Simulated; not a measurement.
System: C4H5FO2 (charge 0, singlet). 
Coordinates optimised at B3LYP-D3(BJ)/def2-TZVP:
```xyz
12

C     -2.2777    -0.3477    -0.4841
O     -0.8545    -0.1627    -0.4673
C     -0.3126     0.0437     0.7441
O     -0.9522     0.0770     1.7690
C      1.1498     0.2288     0.7162
C      1.9767     0.2180    -0.3228
F      1.6079     0.0278    -1.5875
H     -2.5372    -0.4989    -1.5278
H     -2.7811     0.5323    -0.0855
H     -2.5561    -1.2162     0.1117
H      1.5933     0.3954     1.6873
H      3.0458     0.3658    -0.2322
```
Charge 0, spin multiplicity 1.


Property: enthalpy of formation at 298 K (from the atomisation energy, B3LYP-D3(BJ)/def2-TZVP harmonic zero-point and thermal terms from the program, and the atoms' enthalpies of formation in the G2/97 table; no spin-orbit terms, and no core term in the frozen-core levels), in kcal/mol. Cores are frozen in the correlated levels unless marked. Open shells are spin-unrestricted. No spin-orbit coupling. No relativistic terms. The coupled-cluster limit lacks core correlation, which all-electron functionals hold. CBS marks a two-point X^-3 extrapolation of the correlation energy; Hartree-Fock from the larger set.

| level | program | enthalpy of formation at 298 K (kcal/mol) |
|---|---|---|
| HF/aug-cc-pVTZ | unnamed code | 258.1 |
| revPBE-D4/def2-TZVPD | unnamed code + dftd4 | -126.2 |
| revPBE/def2-TZVPD | unnamed code | -107.7 |
| r2SCAN/def2-TZVPD | unnamed code | -122.5 |
| SCS-MP2/cc-pVTZ | unnamed code | -99.6 |

Question: What does CCSD(T)/CBS(cc-pVTZ,cc-pVQZ) give?

Answer: -112.5 kcal/mol, so SCS-MP2/cc-pVTZ differs from it by 12.9 kcal/mol.
